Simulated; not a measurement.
Born–Oppenheimer molecular dynamics of BClH4O (7 atoms, charge 0, multiplicity 1). It starts at the highest image of a converged band, a first-order saddle point between two minima.

Method: RKS r2SCAN/def2-SVP.

```
ensemble                      : NVE (velocity Verlet)
time step                     : 0.5 fs
steps asked                   : 200
starting velocities drawn for : 300 K
seed                          : 10558
```

Frames 1 fs apart, positions in Å, forces in eV/Å.

Velocities at 55 fs (Å/ps):

```
B -1.76 -11.97 -3.90
O -0.57 -9.76 0.66
H -11.68 31.08 0.62
H 4.38 16.54 25.75
Cl 1.17 0.49 1.69
H -1.98 105.05 -11.38
H -3.94 113.33 -43.26
```

```xyz
7
Properties=species:S:1:pos:R:3:forces:R:3 time_fs=55 energy_less_start_eV=-1.444 T=2536
B -0.029 -0.210 0.264 -0.29 -1.77 1.67
O -0.111 -0.474 1.649 1.82 0.84 -2.98
H -0.989 -0.478 1.984 -1.46 0.04 0.42
H 1.094 -0.364 -0.284 -1.19 0.62 0.44
Cl -1.604 -0.144 -0.664 1.12 0.27 0.45
H -0.180 5.984 -0.746 -0.01 -0.04 -0.02
H 0.061 6.619 -0.412 0.01 0.04 0.02
7
Properties=species:S:1:pos:R:3:forces:R:3 time_fs=56 energy_less_start_eV=-1.493 T=2611
B -0.031 -0.222 0.261 -0.41 -1.57 1.96
O -0.111 -0.483 1.648 0.79 0.84 -2.63
H -1.007 -0.446 1.987 -0.49 0.00 0.07
H 1.093 -0.344 -0.257 -0.98 0.49 0.21
Cl -1.603 -0.144 -0.663 1.09 0.24 0.40
H -0.182 6.088 -0.757 -0.08 -0.23 -0.11
H 0.057 6.733 -0.455 0.08 0.23 0.11
7
Properties=species:S:1:pos:R:3:forces:R:3 time_fs=57 energy_less_start_eV=-1.527 T=2662
B -0.033 -0.236 0.259 -0.70 -1.32 2.21
O -0.110 -0.492 1.647 -0.44 0.91 -2.12
H -1.029 -0.415 1.990 0.67 -0.15 -0.35
H 1.082 -0.320 -0.227 -0.58 0.35 -0.09
Cl -1.601 -0.143 -0.661 1.06 0.21 0.35
H -0.185 6.191 -0.770 -0.08 -0.22 -0.09
H 0.054 6.849 -0.497 0.08 0.22 0.09
7
Properties=species:S:1:pos:R:3:forces:R:3 time_fs=58 energy_less_start_eV=-1.532 T=2671
B -0.036 -0.252 0.260 -1.08 -1.05 2.38
O -0.110 -0.501 1.643 -1.29 1.00 -1.66
H -1.046 -0.386 1.989 1.44 -0.33 -0.61
H 1.066 -0.293 -0.199 -0.07 0.22 -0.41
Cl -1.599 -0.142 -0.659 1.01 0.17 0.31
H -0.188 6.291 -0.783 -0.01 -0.03 -0.01
H 0.052 6.967 -0.539 0.01 0.03 0.01
7
Properties=species:S:1:pos:R:3:forces:R:3 time_fs=59 energy_less_start_eV=-1.536 T=2677
B -0.040 -0.268 0.263 -1.40 -0.78 2.40
O -0.111 -0.508 1.639 -1.59 1.02 -1.34
H -1.048 -0.359 1.983 1.62 -0.49 -0.63
H 1.050 -0.263 -0.174 0.43 0.12 -0.70
Cl -1.597 -0.142 -0.657 0.94 0.12 0.27
H -0.192 6.392 -0.797 0.08 0.23 0.07
H 0.050 7.085 -0.580 -0.08 -0.23 -0.07
7
Properties=species:S:1:pos:R:3:forces:R:3 time_fs=60 energy_less_start_eV=-1.561 T=2716
B -0.045 -0.285 0.267 -1.48 -0.50 2.19
O -0.112 -0.516 1.634 -1.31 0.93 -1.14
H -1.036 -0.337 1.972 1.22 -0.54 -0.42
H 1.037 -0.233 -0.156 0.71 0.04 -0.87
Cl -1.595 -0.141 -0.655 0.86 0.07 0.24
H -0.195 6.494 -0.809 0.13 0.38 0.10
H 0.047 7.200 -0.622 -0.13 -0.38 -0.10
7
Properties=species:S:1:pos:R:3:forces:R:3 time_fs=61 energy_less_start_eV=-1.594 T=2767
B -0.052 -0.302 0.274 -1.18 -0.20 1.69
O -0.115 -0.522 1.629 -0.50 0.67 -1.03
H -1.012 -0.320 1.956 0.26 -0.44 0.01
H 1.031 -0.202 -0.146 0.66 -0.05 -0.88
Cl -1.592 -0.140 -0.652 0.76 0.02 0.21
H -0.197 6.600 -0.821 0.11 0.33 0.07
H 0.043 7.313 -0.664 -0.11 -0.33 -0.07
7
Properties=species:S:1:pos:R:3:forces:R:3 time_fs=62 energy_less_start_eV=-1.597 T=2771
B -0.059 -0.320 0.282 -0.59 0.15 0.92
O -0.117 -0.529 1.623 0.59 0.27 -0.91
H -0.986 -0.307 1.940 -0.97 -0.21 0.55
H 1.031 -0.171 -0.145 0.32 -0.18 -0.75
Cl -1.589 -0.140 -0.650 0.65 -0.03 0.18
H -0.198 6.709 -0.833 0.04 0.11 0.02
H 0.038 7.422 -0.708 -0.04 -0.11 -0.02
7
Properties=species:S:1:pos:R:3:forces:R:3 time_fs=63 energy_less_start_eV=-1.565 T=2722
B -0.067 -0.337 0.291 0.12 0.55 -0.03
O -0.120 -0.535 1.616 1.30 -0.09 -0.52
H -0.969 -0.297 1.930 -1.78 -0.02 0.93
H 1.034 -0.142 -0.150 -0.15 -0.36 -0.53
Cl -1.586 -0.139 -0.648 0.52 -0.08 0.15
H -0.198 6.819 -0.844 -0.05 -0.15 -0.02
H 0.032 7.531 -0.751 0.05 0.15 0.02
7
Properties=species:S:1:pos:R:3:forces:R:3 time_fs=64 energy_less_start_eV=-1.534 T=2674
B -0.075 -0.354 0.300 0.73 0.96 -1.05
O -0.121 -0.541 1.609 1.01 -0.20 0.36
H -0.969 -0.286 1.928 -1.55 -0.09 0.88
H 1.036 -0.117 -0.161 -0.57 -0.55 -0.29
Cl -1.583 -0.138 -0.646 0.37 -0.11 0.11
H -0.199 6.928 -0.855 -0.09 -0.28 -0.02
H 0.027 7.640 -0.795 0.09 0.28 0.02
7
Properties=species:S:1:pos:R:3:forces:R:3 time_fs=65 energy_less_start_eV=-1.500 T=2621
B -0.082 -0.370 0.309 1.15 1.34 -2.03
O -0.122 -0.547 1.602 -0.03 -0.05 1.59
H -0.982 -0.277 1.935 -0.52 -0.41 0.47
H 1.032 -0.097 -0.174 -0.83 -0.73 -0.09
Cl -1.580 -0.137 -0.643 0.23 -0.15 0.07
H -0.201 7.034 -0.867 -0.05 -0.17 -0.01
H 0.023 7.753 -0.838 0.05 0.17 0.01
7
Properties=species:S:1:pos:R:3:forces:R:3 time_fs=66 energy_less_start_eV=-1.442 T=2531
B -0.088 -0.385 0.315 1.34 1.63 -2.84
O -0.123 -0.554 1.596 -1.07 0.14 2.78
H -1.001 -0.272 1.945 0.56 -0.75 0.00
H 1.021 -0.084 -0.189 -0.91 -0.85 0.05
Cl -1.576 -0.137 -0.641 0.07 -0.17 0.01
H -0.203 7.138 -0.878 0.03 0.10 0.00
H 0.019 7.866 -0.881 -0.03 -0.10 0.00
```

Of the whole run (100 fs, mean temperature of the second half 2622 K): The conserved energy stayed within 0.22 meV per atom of its start (net change -0.063 meV per atom), so the integration is sound. The kinetic energy rose, since the run started high on the potential surface and went downhill. It ends in pieces (BClH2O + H2), so much of that is their flight and rotation, not heat. A run of 0.1 ps of so small a system gives no equilibrium averages. The orbitals stay closed-shell, which can raise the energy where a bond breaks towards radicals; this wasn't checked here.

Time of the run: 8.1 min on 1 thread of Arm Neoverse V1, on a shared host, peak memory 0.11 GiB.
